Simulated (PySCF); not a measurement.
Gas-phase reaction: 4 CH3SiF3 = 2 SiH2F + 2 F + C4H8 (isobutene) + 2 SiF4

Energies from PySCF (xtb for GFN2), thermal terms from the rigid-rotor harmonic-oscillator model, ideal gas at 1 bar. † marks an energy on the PBE0/def2-TZVP geometry and frequencies; other levels use their own. CCSD(T) freezes the core. 6-31G* has spherical d functions here. Open shells (unrestricted): SiH2F (multiplicity 2), F (multiplicity 2, electronic degeneracy 6); the rest are closed-shell singlets. GFN2 has no spin-polarisation term. Spin-orbit splitting is ignored; it lowers the true energy and changes the entropy of F. SiH2F: computed as isolated molecules; such fragments, hydroxides, amides, oligomers or adducts are transient or little studied in the gas. CCSD(T) isn't extrapolated to the basis-set limit. The harmonic model lacks anharmonicity and excited electronic states, which grow with temperature; levels with a mode under 35 cm⁻¹ are left out. Internal rotation in CH3SiF3, C4H8 (isobutene) is treated as a harmonic vibration of one conformer, which makes the entropy rough.

ΔH° and ΔS° at 298 K: BLYP/def2-TZVP† 1590 kJ, 417 J/K; CCSD(T)/def2-SVP† 1519 kJ, 417 J/K; GFN2-xTB 1288 kJ, 389 J/K; HF/6-31G* 1307 kJ, 419 J/K; HF/def2-TZVP† 1299 kJ, 417 J/K.

### Question
With the heat capacities included, give log10 K (1 bar) at 500, 800, 1000, 1400, 1600 K from BLYP/def2-TZVP†, CCSD(T)/def2-SVP†, GFN2-xTB, HF/6-31G*, HF/def2-TZVP†.

### Answer
| T (K) | BLYP/def2-TZVP† | CCSD(T)/def2-SVP† | GFN2-xTB | HF/6-31G* | HF/def2-TZVP† |
|---|---|---|---|---|---|
| 500 | -144.4 | -137.0 | -114.3 | -114.7 | -113.9 |
| 800 | -82.3 | -77.6 | -63.9 | -63.7 | -63.2 |
| 1000 | -61.6 | -57.9 | -47.2 | -46.7 | -46.4 |
| 1400 | -38.1 | -35.4 | -28.1 | -27.4 | -27.2 |
| 1600 | -30.7 | -28.4 | -22.1 | -21.4 | -21.2 |
